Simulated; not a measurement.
Relaxing Ta3Zn

Computed with DFT PBE, scalar-relativistic, plane waves, PAW. Cutoff 420 eV, Γ-centred k mesh, Gaussian smearing, no spin polarisation in the final step.

Ta3Zn was placed on the Cu3Au (L1_2) structure type (Pm-3m, No. 221), with Zn in place of Au, Ta in place of Cu, at a guessed volume.

```xyz
4
Lattice="3.9718 0.0000 0.0000 0.0000 3.9718 0.0000 0.0000 0.0000 3.9718" Properties=species:S:1:pos:R:3 pbc="T T T"
Ta    0.0000    1.9859    1.9859
Ta    1.9859    0.0000    1.9859
Ta    1.9859    1.9859    0.0000
Zn    0.0000    0.0000    0.0000
```

Cell and atoms relax at zero pressure; the relaxation can't lower the symmetry of the start. After a coarse first stage the cell is made exact in the group found at 0.06 Å.

Formation energies are uncorrected and refer to the elements' standard structures at the same level.

(1) Describe the relaxed structure.

(2) What are its volume, energy, density and gap?

Results:

(1) It keeps Pm-3m (No. 221). The result has the Cu3Au (L1_2) structure. Conventional cell: a = 4.104 Å. Ta has 4 Zn at 2.90 Å and 8 Ta at 2.90 Å; Zn has 12 Ta at 2.90 Å.

```cif
data_structure
_symmetry_space_group_name_H-M 'Pm-3m'
_symmetry_Int_Tables_number 221
_cell_length_a 4.1043
_cell_length_b 4.1043
_cell_length_c 4.1043
_cell_angle_alpha 90.000
_cell_angle_beta 90.000
_cell_angle_gamma 90.000
_cell_volume 69.14
loop_
_atom_site_label
_atom_site_type_symbol
_atom_site_symmetry_multiplicity
_atom_site_Wyckoff_symbol
_atom_site_fract_x
_atom_site_fract_y
_atom_site_fract_z
_atom_site_occupancy
Ta1 Ta 3 c 0.00000 0.50000 0.50000 1
Zn1 Zn 1 a 0.00000 0.00000 0.00000 1
```

(2) The volume per atom is 17.28 Å³, the density is 14.61 g/cm³ and the energy over the elements is 0.09 eV/atom. The gap on the 12×12×12 mesh is 0 eV (a metal).

The final run used a 12×12×12 mesh on its 4-atom cell and 0.10 eV smearing. For metals, differences of a few meV/atom aren't resolved. Spin–orbit coupling is left out. Symmetry constrained the relaxation, so the result can be a saddle point. The steps took about 50 core-seconds in all.

Cost: 3 runs of about 0.78 core-minutes in all, on Arm Neoverse V2 (shared hosts).